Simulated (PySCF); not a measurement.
Gas-phase reaction: 3 CH3COOH + 2 Al2H6 ⇌ 3 Al(CH3)2OH + Al(OH)3

Computed with PySCF and rigid-rotor harmonic-oscillator thermochemistry at 1 bar. † marks an energy on the PBE0/def2-TZVP geometry and frequencies; other levels use their own. 6-31G* has spherical d functions here. All species are closed-shell singlets. B3LYP is the form with VWN-RPA correlation. Al2H6, Al(CH3)2OH, Al(OH)3: computed as isolated molecules; such fragments, hydroxides, amides, oligomers or adducts are transient or little studied in the gas.

HF/def2-TZVP† gives ΔH°(298 K) = -912 kJ.

Q: What do LDA/def2-TZVP†, B3LYP/6-31G*, PBE0/def2-TZVP give?

A: LDA/def2-TZVP†: -918 kJ; B3LYP/6-31G*: -803 kJ; PBE0/def2-TZVP: -944 kJ. For scale, ΔH°(298 K) is -912 kJ at this level, -988 kJ at ωB97M-V/def2-TZVP†, and runs from -1087 to -771 kJ over the 18 levels computed.
